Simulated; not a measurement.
Isomers of C$_{4}$H$_{8}$O, relaxed with PBE0-D4/def2-TZVP; electronic energies, one conformer each and not always the lowest. Functionals use def2-TZVPP; CBS adds triple-zeta CCSD(T) − MP2 to the MP2 limit of def2-TZVPP and def2-QZVPP.

(1) Order them by energy at frozen-core CCSD(T)/CBS, lowest first. (Best estimate.)
A. `CC1(C)CO1`
B. `C=C(C)OC`
C. `CCC(C)=O`
D. `CC(C)C=O`
E. `CC1COC1`
F. `C1CCOC1`
G. `CC1(O)CC1`

(2) How do MP2/CBS(def2), ωB97M-V, HF/CBS(def2), PBE0-D4 place them (kcal/mol, against `CCC(C)=O`)? (An estimate is asked.)

Results:

(1) C (0.0 kcal/mol), D (6.0 kcal/mol), F (11.3 kcal/mol), B (20.8 kcal/mol), G (22.5 kcal/mol), A (24.2 kcal/mol), E (29.4 kcal/mol).

(2) Computed: 
```json
{"isomer": "`CC1(C)CO1`", "MP2/CBS(def2)": "22.7", "ωB97M-V": "24.1", "HF/CBS(def2)": "29.6", "PBE0-D4": "22.7"}
{"isomer": "`CC(C)C=O`", "MP2/CBS(def2)": "5.8", "ωB97M-V": "6.5", "HF/CBS(def2)": "7.1", "PBE0-D4": "6.9"}
{"isomer": "`C1CCOC1`", "MP2/CBS(def2)": "10.9", "ωB97M-V": "11.5", "HF/CBS(def2)": "14.6", "PBE0-D4": "9.8"}
{"isomer": "`CC1COC1`", "MP2/CBS(def2)": "29.5", "ωB97M-V": "29.1", "HF/CBS(def2)": "33.0", "PBE0-D4": "27.8"}
{"isomer": "`CC1(O)CC1`", "MP2/CBS(def2)": "20.5", "ωB97M-V": "22.1", "HF/CBS(def2)": "27.9", "PBE0-D4": "20.7"}
{"isomer": "`C=C(C)OC`", "MP2/CBS(def2)": "21.3", "ωB97M-V": "21.1", "HF/CBS(def2)": "22.4", "PBE0-D4": "21.1"}
```

Wall-clock times of runs on species here (13 atoms): PBE0-D4/def2-TZVPP single point (7 runs), 2.1 to 2.7 s each; wB97M-V/def2-TZVPP single point (7 runs), 7.5 to 11 s each; MP2/def2-QZVPP single point (7 runs), 20 to 38 s each; PBE0-D4/def2-TZVP vibrational analysis (4 runs), 2.2 to 2.9 min each. They ran on 4 threads of various Arm Neoverse and Intel Xeon processors. The hosts were shared with other jobs. The program was a development build.
